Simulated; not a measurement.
# AlH5OSi: reaction (reductive elimination), part 2 of 4

Aim: the minimum-energy path and barrier of the reaction (reductive elimination). The ends are relaxed first, then joined by a nudged elastic band. Meant to form: H2–O3; to break: Al1–H2, Al1–O3. The start is a guess near the saddle point, from which both ends are pulled out.

RKS B3LYP/6-31G*. The steps go on from the part before.

### 4 A restrained relaxation towards end B

Springs on the bonds that form and break draw the guess towards this end; the thresholds are loose.

The input, input.yaml:

```yaml
crystal:
  periodic: [false, false, false]
  atoms:
    - { symbol: Al, position_ang: [0.0, 0.0, 0.0] }
    - { symbol: H, position_ang: [1.0658, 0.0, 1.4006] }
    - { symbol: O, position_ang: [1.9504, 0.0, 0.3409] }
    - { symbol: Si, position_ang: [2.7963, -1.376, -0.1211] }
    - { symbol: H, position_ang: [1.8688, -2.3514, -0.6867] }
    - { symbol: H, position_ang: [3.7971, -1.0195, -1.1226] }
    - { symbol: H, position_ang: [3.4593, -1.9546, 1.0439] }
    - { symbol: H, position_ang: [-1.351, 0.0, -0.78] }
basis:
  gaussian: { orbitals: "6-31G*" }
hamiltonian:
  xc: b3lyp
relax:
  f_tol: 0.15
  max_steps: 25
  restrain:
    - { distance: [1, 2], at: 1.01, k: 30.0 }
    - { distance: [0, 1], at: 2.76, k: 30.0 }
    - { distance: [0, 2], at: 2.98, k: 30.0 }
```

Launch:

```console
$ dft run input.yaml --threads 1 --pin off --max-ram 2048MiB --backend cpu --events-out ev --progress --plain --runs-dir out
```

The program printed:

```text
Warning: RAYON_NUM_THREADS=1 ignored (pool sized by the plan → 1); use --threads N
The last accepted step is kept in <dir> (removed where the run ends without a failure and the disk answers)
Engine: dft, aarch64-unknown-linux-gnu
Functional definition: B3LYP
  parameter a0 = 0.2
  parameter ax = 0.72
  parameter ac = 0.81
  exchange = (1 - a0 - ax)*slater_x + ax*b88_x + a0*exact_x
  correlation = (1 - ac)*vwn_rpa_c + ac*lyp_c
650 factors; integrals over basis functions are off by at most 5.4e-4 eV
mean field evaluation 1: about -16594.4261 eV, gradient 5.8e1 eV
mean field evaluation 2: about -16504.7467 eV, gradient 1.8e2 eV
mean field evaluation 4: about -16600.8861 eV, gradient 6.9e0 eV
mean field evaluation 8: about -16601.0883 eV, gradient 1.0e-1 eV
mean field evaluation 16: about -16601.0884 eV, gradient 3.0e-5 eV
mean field -16601.08835473 eV, -610.0787444144 hartree, gradient 3.0e-5 eV, S^2 0.000000; 0 other end points of the search recorded, 0 dependent functions left out
the calculation of the forces begins
reference -16601.08862172 eV, -610.0787542262 hartree; 20, 20 occupied and 43, 43 virtual orbitals, 650 factors
relax step   1: F+E_penalty+E_count = -16601.08835473 eV  Δ(F+E_penalty+E_count) = +0.000e0 eV  max|allowed force component| = 2.828e0 eV/Å  E_restraint = 32.05872733 eV  max|allowed force component, restraints' pulls added| = 4.626e1 eV/Å  Δτ_max = 0.0000 Å  (25 SCF iters, accepted)
  distance H 1 - O 2 = 1.3804 Å
  distance Al 0 - H 1 = 1.7600 Å
  distance Al 0 - O 2 = 1.9800 Å
these checks for a lower state are left out or cut short: starts, cluster_reference, orbital_swaps, neighbouring_geometries, increment
650 factors; integrals over basis functions are off by at most 5.7e-4 eV
mean field -16600.09824230 eV, -610.0423584540 hartree, gradient 6.6e-5 eV, S^2 0.000000; 0 other end points of the search recorded, 0 dependent functions left out
the calculation of the forces begins
reference -16600.09851184 eV, -610.0423683594 hartree; 20, 20 occupied and 43, 43 virtual orbitals, 650 factors
relax step   2: F+E_penalty+E_count = -16600.09824230 eV  Δ(F+E_penalty+E_count) = +9.901e-1 eV  max|allowed force component| = 4.640e0 eV/Å  E_restraint = 17.27270836 eV  max|allowed force component, restraints' pulls added| = 3.118e1 eV/Å  Δτ_max = 0.1948 Å  (33 SCF iters, accepted)
  distance H 1 - O 2 = 1.3516 Å
  distance Al 0 - H 1 = 2.0601 Å
  distance Al 0 - O 2 = 2.2418 Å
these checks for a lower state are left out or cut short: starts, cluster_reference, orbital_swaps, neighbouring_geometries, increment
650 factors; integrals over basis functions are off by at most 5.3e-4 eV
mean field -16599.55753642 eV, -610.0224878792 hartree, gradient 7.3e-5 eV, S^2 0.000000; 0 other end points of the search recorded, 0 dependent functions left out
the calculation of the forces begins
reference -16599.55781063 eV, -610.0224979564 hartree; 20, 20 occupied and 43, 43 virtual orbitals, 650 factors
relax step   3: F+E_penalty+E_count = -16599.55753642 eV  Δ(F+E_penalty+E_count) = +5.407e-1 eV  max|allowed force component| = 7.336e0 eV/Å  E_restraint = 6.10035387 eV  max|allowed force component, restraints' pulls added| = 1.519e1 eV/Å  Δτ_max = 0.1948 Å  (30 SCF iters, accepted)
  distance H 1 - O 2 = 1.2270 Å
  distance Al 0 - H 1 = 2.3529 Å
  distance Al 0 - O 2 = 2.5397 Å
these checks for a lower state are left out or cut short: starts, cluster_reference, orbital_swaps, neighbouring_geometries, increment
650 factors; integrals over basis functions are off by at most 4.7e-4 eV
mean field evaluation 32: about -16600.6075 eV, gradient 7.0e-3 eV
mean field -16600.60752732 eV, -610.0610743331 hartree, gradient 1.4e-5 eV, S^2 0.000000; 0 other end points of the search recorded, 0 dependent functions left out
the calculation of the forces begins
reference -16600.60780288 eV, -610.0610844598 hartree; 20, 20 occupied and 43, 43 virtual orbitals, 650 factors
relax step   4: F+E_penalty+E_count = -16600.60752732 eV  Δ(F+E_penalty+E_count) = -1.050e0 eV  max|allowed force component| = 6.657e0 eV/Å  E_restraint = 0.85344255 eV  max|allowed force component, restraints' pulls added| = 6.657e0 eV/Å  Δτ_max = 0.1950 Å  (28 SCF iters, accepted)
  distance H 1 - O 2 = 1.0297 Å
  distance Al 0 - H 1 = 2.6081 Å
  distance Al 0 - O 2 = 2.7971 Å
these checks for a lower state are left out or cut short: starts, cluster_reference, orbital_swaps, neighbouring_geometries, increment
650 factors; integrals over basis functions are off by at most 4.8e-4 eV
mean field -16601.74001128 eV, -610.1026923509 hartree, gradient 5.8e-6 eV, S^2 0.000000; 0 other end points of the search recorded, 0 dependent functions left out
the calculation of the forces begins
reference -16601.74028729 eV, -610.1027024943 hartree; 20, 20 occupied and 43, 43 virtual orbitals, 650 factors
relax step   5: F+E_penalty+E_count = -16601.74001128 eV  Δ(F+E_penalty+E_count) = -1.132e0 eV  max|allowed force component| = 2.423e0 eV/Å  E_restraint = 0.05024338 eV  max|allowed force component, restraints' pulls added| = 2.423e0 eV/Å  Δτ_max = 0.1949 Å  (27 SCF iters, accepted)
  distance H 1 - O 2 = 0.9874 Å
  distance Al 0 - H 1 = 2.7271 Å
  distance Al 0 - O 2 = 2.9381 Å
these checks for a lower state are left out or cut short: starts, cluster_reference, orbital_swaps, neighbouring_geometries, increment
650 factors; integrals over basis functions are off by at most 5.4e-4 eV
mean field -16602.28293482 eV, -610.1226444232 hartree, gradient 2.1e-5 eV, S^2 0.000000; 0 other end points of the search recorded, 0 dependent functions left out
the calculation of the forces begins
reference -16602.28321229 eV, -610.1226546197 hartree; 20, 20 occupied and 43, 43 virtual orbitals, 650 factors
relax step   6: F+E_penalty+E_count = -16602.28293482 eV  Δ(F+E_penalty+E_count) = -5.429e-1 eV  max|allowed force component| = 1.147e0 eV/Å  E_restraint = 0.03150285 eV  max|allowed force component, restraints' pulls added| = 1.617e0 eV/Å  Δτ_max = 0.1947 Å  (26 SCF iters, accepted)
  distance H 1 - O 2 = 0.9992 Å
  distance Al 0 - H 1 = 2.7827 Å
  distance Al 0 - O 2 = 3.0183 Å
these checks for a lower state are left out or cut short: starts, cluster_reference, orbital_swaps, neighbouring_geometries, increment
650 factors; integrals over basis functions are off by at most 6.0e-4 eV
mean field -16602.39297134 eV, -610.1266881905 hartree, gradient 1.0e-5 eV, S^2 0.000000; 0 other end points of the search recorded, 0 dependent functions left out
the calculation of the forces begins
reference -16602.39324720 eV, -610.1266983284 hartree; 20, 20 occupied and 43, 43 virtual orbitals, 650 factors
relax step   7: F+E_penalty+E_count = -16602.39297134 eV  Δ(F+E_penalty+E_count) = -1.100e-1 eV  max|allowed force component| = 8.121e-1 eV/Å  E_restraint = 0.02455014 eV  max|allowed force component, restraints' pulls added| = 1.079e0 eV/Å  Δτ_max = 0.2000 Å  (26 SCF iters, accepted)
  distance H 1 - O 2 = 0.9907 Å
  distance Al 0 - H 1 = 2.7750 Å
  distance Al 0 - O 2 = 3.0123 Å
these checks for a lower state are left out or cut short: starts, cluster_reference, orbital_swaps, neighbouring_geometries, increment
650 factors; integrals over basis functions are off by at most 6.7e-4 eV
mean field -16602.46185865 eV, -610.1292197526 hartree, gradient 2.6e-5 eV, S^2 0.000000; 0 other end points of the search recorded, 0 dependent functions left out
the calculation of the forces begins
reference -16602.46213195 eV, -610.1292297962 hartree; 20, 20 occupied and 43, 43 virtual orbitals, 650 factors
relax step   8: F+E_penalty+E_count = -16602.46185865 eV  Δ(F+E_penalty+E_count) = -6.889e-2 eV  max|allowed force component| = 6.403e-1 eV/Å  E_restraint = 0.01956397 eV  max|allowed force component, restraints' pulls added| = 7.906e-1 eV/Å  Δτ_max = 0.1963 Å  (25 SCF iters, accepted)
  distance H 1 - O 2 = 0.9868 Å
  distance Al 0 - H 1 = 2.7733 Å
  distance Al 0 - O 2 = 3.0042 Å
these checks for a lower state are left out or cut short: starts, cluster_reference, orbital_swaps, neighbouring_geometries, increment
650 factors; integrals over basis functions are off by at most 6.9e-4 eV
mean field evaluation 64: about -16602.4383 eV, gradient 2.6e0 eV
mean field -16602.51419719 eV, -610.1311431584 hartree, gradient 1.6e-5 eV, S^2 0.000000; 0 other end points of the search recorded, 0 dependent functions left out
the calculation of the forces begins
reference -16602.51446986 eV, -610.1311531788 hartree; 20, 20 occupied and 43, 43 virtual orbitals, 650 factors
relax step   9: F+E_penalty+E_count = -16602.51419719 eV  Δ(F+E_penalty+E_count) = -5.234e-2 eV  max|allowed force component| = 5.973e-1 eV/Å  E_restraint = 0.01226788 eV  max|allowed force component, restraints' pulls added| = 5.931e-1 eV/Å  Δτ_max = 0.2000 Å  (25 SCF iters, accepted)
  distance H 1 - O 2 = 0.9861 Å
  distance Al 0 - H 1 = 2.7697 Å
  distance Al 0 - O 2 = 2.9923 Å
these checks for a lower state are left out or cut short: starts, cluster_reference, orbital_swaps, neighbouring_geometries, increment
650 factors; integrals over basis functions are off by at most 7.2e-4 eV
mean field -16602.54228112 eV, -610.1321752238 hartree, gradient 2.4e-5 eV, S^2 0.000000; 0 other end points of the search recorded, 0 dependent functions left out
the calculation of the forces begins
reference -16602.54255285 eV, -610.1321852098 hartree; 20, 20 occupied and 43, 43 virtual orbitals, 650 factors
relax step  10: F+E_penalty+E_count = -16602.54228112 eV  Δ(F+E_penalty+E_count) = -2.808e-2 eV  max|allowed force component| = 6.421e-1 eV/Å  E_restraint = 0.00931115 eV  max|allowed force component, restraints' pulls added| = 3.563e-1 eV/Å  Δτ_max = 0.2000 Å  (25 SCF iters, accepted)
  distance H 1 - O 2 = 0.9861 Å
  distance Al 0 - H 1 = 2.7666 Å
  distance Al 0 - O 2 = 2.9826 Å
these checks for a lower state are left out or cut short: starts, cluster_reference, orbital_swaps, neighbouring_geometries, increment
650 factors; integrals over basis functions are off by at most 7.1e-4 eV
mean field -16602.55163506 eV, -610.1325189746 hartree, gradient 1.1e-5 eV, S^2 0.000000; 0 other end points of the search recorded, 0 dependent functions left out
the calculation of the forces begins
reference -16602.55190974 eV, -610.1325290692 hartree; 20, 20 occupied and 43, 43 virtual orbitals, 650 factors
relax step  11: F+E_penalty+E_count = -16602.55163506 eV  Δ(F+E_penalty+E_count) = -9.354e-3 eV  max|allowed force component| = 6.607e-1 eV/Å  E_restraint = 0.00885417 eV  max|allowed force component, restraints' pulls added| = 1.853e-1 eV/Å  Δτ_max = 0.1607 Å  (26 SCF iters, accepted)
  distance H 1 - O 2 = 0.9873 Å
  distance Al 0 - H 1 = 2.7673 Å
  distance Al 0 - O 2 = 2.9755 Å
these checks for a lower state are left out or cut short: starts, cluster_reference, orbital_swaps, neighbouring_geometries, increment
650 factors; integrals over basis functions are off by at most 7.1e-4 eV
mean field -16602.55705965 eV, -610.1327183248 hartree, gradient 7.8e-5 eV, S^2 0.000000; 0 other end points of the search recorded, 0 dependent functions left out
the calculation of the forces begins
reference -16602.55733640 eV, -610.1327284953 hartree; 20, 20 occupied and 43, 43 virtual orbitals, 650 factors
relax step  12: F+E_penalty+E_count = -16602.55705965 eV  Δ(F+E_penalty+E_count) = -5.425e-3 eV  max|allowed force component| = 6.442e-1 eV/Å  E_restraint = 0.00970331 eV  max|allowed force component, restraints' pulls added| = 3.552e-1 eV/Å  Δτ_max = 0.1614 Å  (23 SCF iters, accepted)
  distance H 1 - O 2 = 0.9872 Å
  distance Al 0 - H 1 = 2.7709 Å
  distance Al 0 - O 2 = 2.9767 Å
these checks for a lower state are left out or cut short: starts, cluster_reference, orbital_swaps, neighbouring_geometries, increment
650 factors; integrals over basis functions are off by at most 7.0e-4 eV
mean field -16602.56144661 eV, -610.1328795427 hartree, gradient 6.9e-5 eV, S^2 0.000000; 0 other end points of the search recorded, 0 dependent functions left out
the calculation of the forces begins
reference -16602.56172366 eV, -610.1328897239 hartree; 20, 20 occupied and 43, 43 virtual orbitals, 650 factors
relax step  13: F+E_penalty+E_count = -16602.56144661 eV  Δ(F+E_penalty+E_count) = -4.387e-3 eV  max|allowed force component| = 6.535e-1 eV/Å  E_restraint = 0.00983777 eV  max|allowed force component, restraints' pulls added| = 7.965e-2 eV/Å  Δτ_max = 0.0596 Å  (23 SCF iters, accepted)
  distance H 1 - O 2 = 0.9864 Å
  distance Al 0 - H 1 = 2.7644 Å
  distance Al 0 - O 2 = 2.9712 Å
650 factors; integrals over basis functions are off by at most 7.0e-4 eV
mean field evaluation 96: about -16602.5614 eV, gradient 6.9e-5 eV
mean field -16602.56144661 eV, -610.1328795427 hartree, gradient 6.9e-5 eV, S^2 0.000000; 1 other end points of the search recorded, 0 dependent functions left out
the calculation of the forces begins
reference -16602.56172366 eV, -610.1328897239 hartree; 20, 20 occupied and 43, 43 virtual orbitals, 650 factors
Total energy: -16602.56172366 eV, -610.1328897239 hartree
Atom 0 at    -1.043085     0.250084     0.336500 Å, force     0.147574    -0.012801     0.004211 eV/Å
Atom 1 at     1.498463    -0.230851     1.311855 Å, force     0.397466     0.034631    -0.598910 eV/Å
Atom 2 at     1.898844    -0.158468     0.413301 Å, force    -0.543514    -0.021167     0.653509 eV/Å
Atom 3 at     2.878893    -1.440008    -0.055834 Å, force    -0.013030    -0.079651     0.014937 eV/Å
Atom 4 at     2.075714    -2.641520    -0.431795 Å, force     0.054782     0.052963     0.019371 eV/Å
Atom 5 at     3.645677    -0.964349    -1.229935 Å, force    -0.010454    -0.005672     0.008922 eV/Å
Atom 6 at     3.805905    -1.829934     1.046755 Å, force    -0.027364     0.023291    -0.052145 eV/Å
Atom 7 at    -1.173710     0.313546    -1.315847 Å, force    -0.005459     0.008406    -0.049894 eV/Å
Dipole moment:     0.138974    -0.183110     0.147745 e Å
```

It took 36 s on 1 thread of Arm Neoverse V1, shared host; peak memory 0.13 GiB.

Relaxation path:

```tsv
step	energy from step 1 (eV)	largest force component (eV/Å)
1	0.0000	2.8279
2	0.9901	4.6398
3	1.5308	7.3360
4	0.4808	6.6566
5	-0.6517	2.4232
6	-1.1946	1.1467
7	-1.3046	0.8121
8	-1.3735	0.6403
9	-1.4258	0.5973
10	-1.4539	0.6421
11	-1.4633	0.6607
12	-1.4687	0.6442
13	-1.4731	0.6535
```

Step 1 is the start. Energies and forces in the table leave out the springs, which the log lists apart; the run stops on the force with the springs' pull added.

After: Bond lengths: H2–O3 0.986 Å, O3–Si4 1.680 Å, Si4–H5 1.493 Å, Si4–H6 1.481 Å, Si4–H7 1.492 Å, Al1–H8 1.659 Å. Angles: H2–O3–Si4 115.8°, O3–Si4–H5 111.7°, O3–Si4–H6 106.2°, O3–Si4–H7 110.8°, H5–Si4–H6 109.7°, H5–Si4–H7 108.1°, H6–Si4–H7 110.4°.

Pairs that crossed the distance rule for bonds on the way: came closer H2–O3; moved apart Al1–H2, Al1–O3.

### 5 End point B

It starts where the restrained run ended.

The input, input.yaml:

```yaml
crystal:
  periodic: [false, false, false]
  atoms:
    - { symbol: Al, position_ang: [-1.043085, 0.250084, 0.3365] }
    - { symbol: H, position_ang: [1.498463, -0.230851, 1.311855] }
    - { symbol: O, position_ang: [1.898844, -0.158468, 0.413301] }
    - { symbol: Si, position_ang: [2.878893, -1.440008, -0.055834] }
    - { symbol: H, position_ang: [2.075714, -2.64152, -0.431795] }
    - { symbol: H, position_ang: [3.645677, -0.964349, -1.229935] }
    - { symbol: H, position_ang: [3.805905, -1.829934, 1.046755] }
    - { symbol: H, position_ang: [-1.17371, 0.313546, -1.315847] }
basis:
  gaussian: { orbitals: "6-31G*" }
hamiltonian:
  xc: b3lyp
relax:
  f_tol: 0.03
  max_steps: 50
output:
  orbitals: {}
```

Launch:

```console
$ dft run input.yaml --threads 1 --pin off --max-ram 2048MiB --backend cpu --events-out ev --progress --plain --runs-dir out
```

The program printed (excerpt; [...] marks lines left out):

```text
Warning: RAYON_NUM_THREADS=1 ignored (pool sized by the plan → 1); use --threads N
[...]
Functional definition: B3LYP
[...]
645 factors; integrals over basis functions are off by at most 7.1e-4 eV
[...]
mean field -16602.56142974 eV, -610.1328789226 hartree, gradient 7.6e-5 eV, S^2 0.000000; 0 other end points of the search recorded, 0 dependent functions left out
[...]
reference -16602.56170582 eV, -610.1328890685 hartree; 20, 20 occupied and 43, 43 virtual orbitals, 645 factors
[...]
Atom 3 at     2.393457    -1.303405    -0.186963 Å, force    -0.016607     0.018375     0.014587 eV/Å
Atom 4 at     1.732119    -2.576102    -0.531754 Å, force    -0.002909    -0.000184    -0.000863 eV/Å
Atom 5 at     2.877844    -0.531392    -1.346440 Å, force     0.000527     0.002712    -0.002092 eV/Å
Atom 6 at     3.564719    -1.609124     0.693494 Å, force    -0.007971     0.001010    -0.001148 eV/Å
Atom 7 at     0.287079    -0.527782    -1.220173 Å, force    -0.004763     0.001130    -0.001792 eV/Å
Dipole moment:     0.635222    -0.234658     0.313706 e Å
```

It took 36 s on 1 thread of Arm Neoverse V1, shared host; peak memory 0.13 GiB.

Step by step:

```tsv
step	energy from step 1 (eV)	largest force component (eV/Å)
1	0.0000	0.6536
2	-0.0589	0.7142
3	-0.1168	1.0130
4	-0.1754	1.0452
5	-0.2302	0.2958
6	-0.2619	0.3200
7	-0.3094	0.2781
8	-0.3367	0.1925
9	-0.3603	0.1385
10	-0.3694	0.1184
11	-0.3722	0.0864
12x	-0.3721	0.1072
13	-0.3733	0.0184
```

Step 1 is the start. 1 step was tried and not accepted (12; marked x where the table lists them).

After: Bond lengths: Al1–O3 2.088 Å, H2–O3 0.970 Å, O3–Si4 1.727 Å, Si4–H5 1.475 Å, Si4–H6 1.475 Å, Si4–H7 1.497 Å, Al1–H8 1.704 Å. Angles: Al1–O3–H2 125.1°, Al1–O3–Si4 117.0°, H2–O3–Si4 117.8°, O3–Al1–H8 76.3°, O3–Si4–H5 111.6°, O3–Si4–H6 111.5°, O3–Si4–H7 102.0°, H5–Si4–H6 114.5°, H5–Si4–H7 108.2°, H6–Si4–H7 108.2°.

Pairs that crossed the distance rule for bonds on the way: came closer Al1–O3.

(Part 2 of 4 ends here.)
